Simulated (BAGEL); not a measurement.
# C2H3F2O (SMILES [CH2]OC(F)F): UHF/cc-pVDZ (density fitting with qzvpp-jkfit)

What is the vertical ionisation energy of C2H3F2O at UHF/cc-pVDZ (density fitting with qzvpp-jkfit)? 

The results are computed with BAGEL 1.2.2.

7 further runs of the same task are left out: 3 that didn't finish, 4 set aside as unsound or not needed.

### 1 The structure to begin with

The species is C2H3F2O (8 atoms), meant as a doublet with charge 0. As SMILES, `[CH2]OC(F)F`. The shape is that of a GFN2-xTB optimisation. This is one conformer, not always the lowest.

Bond lengths: C1–O2 1.370 Å, O2–C3 1.349 Å, C3–F4 1.346 Å, C3–F5 1.354 Å, C1–H6 1.071 Å, C1–H7 1.066 Å, C3–H8 1.106 Å. Angles: C1–O2–C3 118.2°, O2–C3–F4 109.7°, O2–C3–F5 110.4°, F4–C3–F5 105.6°, O2–C1–H6 120.6°, O2–C1–H7 114.3°, O2–C3–H8 114.6°, F4–C3–H8 108.4°, F5–C3–H8 107.7°, H6–C1–H7 125.1°.

### 2 A single-point energy at UHF/cc-pVDZ (density fitting with qzvpp-jkfit)

input.json reads:

```json
{ "bagel" : [

{
  "title" : "molecule",
  "basis" : "cc-pvdz.json",
  "df_basis" : "qzvpp-jkfit",
  "angstrom" : true,
  "geometry" : [
    { "atom" : "C", "xyz" : [   -0.394400,    1.317100,    0.008110 ] },
    { "atom" : "O", "xyz" : [    0.394230,    0.332790,    0.541790 ] },
    { "atom" : "C", "xyz" : [    0.283620,   -0.914450,    0.040940 ] },
    { "atom" : "F", "xyz" : [    0.167370,   -1.799150,    1.049030 ] },
    { "atom" : "F", "xyz" : [    1.414810,   -1.261030,   -0.617660 ] },
    { "atom" : "H", "xyz" : [   -1.083430,    1.095960,   -0.781360 ] },
    { "atom" : "H", "xyz" : [   -0.215540,    2.288240,    0.410790 ] },
    { "atom" : "H", "xyz" : [   -0.566650,   -1.059450,   -0.651630 ] }
  ]
},
{ "title" : "uhf", "nopen" : 1 },
{ "title" : "print", "file" : "orbitals.molden", "orbitals" : true }

]}
```

The basis set cc-pVDZ is read from a file made from the Basis Set Exchange's data (not shown).

Command:

```console
BAGEL_NUM_THREADS=1 BAGEL input.json > input.out
```

Standard output:

```text
* using 1 threads per process

  ===============================================================
  ===============================================================

  *** Geometry ***

  { "atom" : "C", "xyz" : [     -0.745308,      2.488958,      0.015326 ] },
  { "atom" : "O", "xyz" : [      0.744987,      0.628882,      1.023835 ] },
  { "atom" : "C", "xyz" : [      0.535964,     -1.728060,      0.077365 ] },
  { "atom" : "F", "xyz" : [      0.316283,     -3.399901,      1.982379 ] },
  { "atom" : "F", "xyz" : [      2.673603,     -2.383001,     -1.167208 ] },
  { "atom" : "H", "xyz" : [     -2.047386,      2.071064,     -1.476556 ] },
  { "atom" : "H", "xyz" : [     -0.407312,      4.324147,      0.776281 ] },
  { "atom" : "H", "xyz" : [     -1.070813,     -2.002070,     -1.231402 ] },

  Number of auxiliary basis functions:      435

  Since a DF basis is specified, we compute 2- and 3-index integrals:
    o Being stored without compression. Storage requirement is 0.025 GB

  Number of basis functions:       85
  Number of electrons      :       41

    * METHOD: MOLECULE                             0.17

  *** Open-shell HF ***

  === Nuclear Repulsion ===
   188.6135832539

      * DIIS with orbital gradients will be used.

  === UHF iteration (cc-pvdz.json) ===
      0       -350.95764067          0.03193648           0.10
      1       -351.11747448          0.02065810           0.10
      2       -351.16206702          0.01135049           0.10
      3       -351.18493392          0.00097977           0.10
      4       -351.18540291          0.00019421           0.10
      5       -351.18546022          0.00009983           0.10
      6       -351.18548352          0.00003063           0.14
      7       -351.18548849          0.00001204           0.09
      8       -351.18548927          0.00000599           0.09
      9       -351.18548955          0.00000181           0.09
     10       -351.18548959          0.00000056           0.09
     11       -351.18548960          0.00000028           0.09
     12       -351.18548960          0.00000012           0.10
     13       -351.18548960          0.00000006           0.09
     14       -351.18548960          0.00000002           0.09
     15       -351.18548960          0.00000001           0.09
    * SCF iteration converged.

    * S^2 (UHF) is 0.7625

    * Permanent dipole moment:
           (    0.899483,    -0.672687,     0.573188) a.u.

    * METHOD: UHF                                  1.69

    * METHOD: PRINT                                0.01

  ===============================================================
```

It took 2.1 s on 1 thread of Arm Neoverse V2, shared host; peak memory 0.1 GiB.

### 3 The singlet cation at the same level

input.json reads:

```json
{ "bagel": [

{
  "title": "molecule",
  "basis": "cc-pvdz.json",
  "df_basis": "qzvpp-jkfit",
  "angstrom": true,
  "geometry": [
    { "atom": "C", "xyz": [      -0.394400,       1.317100,       0.008110 ] },
    { "atom": "O", "xyz": [       0.394230,       0.332790,       0.541790 ] },
    { "atom": "C", "xyz": [       0.283620,      -0.914450,       0.040940 ] },
    { "atom": "F", "xyz": [       0.167370,      -1.799150,       1.049030 ] },
    { "atom": "F", "xyz": [       1.414810,      -1.261030,      -0.617660 ] },
    { "atom": "H", "xyz": [      -1.083430,       1.095960,      -0.781360 ] },
    { "atom": "H", "xyz": [      -0.215540,       2.288240,       0.410790 ] },
    { "atom": "H", "xyz": [      -0.566650,      -1.059450,      -0.651630 ] }
  ]
},

{
  "title": "hf",
  "charge": 1
},

{
  "title": "print",
  "file": "orbitals.molden",
  "orbitals": true
}

]}
```

The basis set cc-pVDZ is read from a file made from the Basis Set Exchange's data (not shown).

Command:

```console
BAGEL_NUM_THREADS=1 BAGEL input.json > input.out
```

Standard output:

```text
* using 1 threads per process

  ===============================================================
  ===============================================================

  *** Geometry ***

  { "atom" : "C", "xyz" : [     -0.745308,      2.488958,      0.015326 ] },
  { "atom" : "O", "xyz" : [      0.744987,      0.628882,      1.023835 ] },
  { "atom" : "C", "xyz" : [      0.535964,     -1.728060,      0.077365 ] },
  { "atom" : "F", "xyz" : [      0.316283,     -3.399901,      1.982379 ] },
  { "atom" : "F", "xyz" : [      2.673603,     -2.383001,     -1.167208 ] },
  { "atom" : "H", "xyz" : [     -2.047386,      2.071064,     -1.476556 ] },
  { "atom" : "H", "xyz" : [     -0.407312,      4.324147,      0.776281 ] },
  { "atom" : "H", "xyz" : [     -1.070813,     -2.002070,     -1.231402 ] },

  Number of auxiliary basis functions:      435

  Since a DF basis is specified, we compute 2- and 3-index integrals:
    o Being stored without compression. Storage requirement is 0.025 GB

  Number of basis functions:       85
  Number of electrons      :       41

    * METHOD: MOLECULE                             0.17

  *** RHF ***

  === Nuclear Repulsion ===
   188.6135832539

      * DIIS with orbital gradients will be used.

  === RHF iteration (cc-pvdz.json) ===
      0       -350.61681615          0.01817509           0.04
      1       -350.79662865          0.01133374           0.04
      2       -350.87776959          0.00132100           0.04
      3       -350.87995282          0.00041085           0.04
      4       -350.88009777          0.00016694           0.04
      5       -350.88012253          0.00005009           0.04
      6       -350.88012607          0.00002115           0.04
      7       -350.88012676          0.00000637           0.04
      8       -350.88012683          0.00000309           0.04
      9       -350.88012684          0.00000158           0.04
     10       -350.88012684          0.00000072           0.04
     11       -350.88012684          0.00000029           0.04
     12       -350.88012684          0.00000007           0.04
     13       -350.88012684          0.00000003           0.04
     14       -350.88012684          0.00000001           0.10
     15       -350.88012684          0.00000001           0.05
    * SCF iteration converged.

    * Permanent dipole moment:
           (    2.023588,    -3.245363,     0.842579) a.u.

    * METHOD: HF                                   0.87

    * METHOD: PRINT                                0.01

  ===============================================================
```

It took 1.3 s on 1 thread of Arm Neoverse V2, shared host; peak memory 0.1 GiB.

### 4 Results

At UHF/cc-pVDZ (density fitting with qzvpp-jkfit):

| quantity | value |
| --- | --- |
| doublet C2H3F2O: total energy | -351.18549 Eh |
| doublet C2H3F2O: dipole moment | 3.21 D |
| doublet C2H3F2O: ⟨S²⟩ | 0.762 |
| singlet cation: total energy | -350.88013 Eh |
| singlet cation: HOMO energy | -21.18 eV |
| singlet cation: LUMO energy | -6.79 eV |
| singlet cation: HOMO–LUMO gap | 14.39 eV |
| vertical ionisation energy (to the singlet cation) | 8.309 eV |

Removing an electron at fixed nuclei costs 8.31 eV (192 kcal/mol). Only the singlet of the ionised species was computed; a triplet could lie lower.
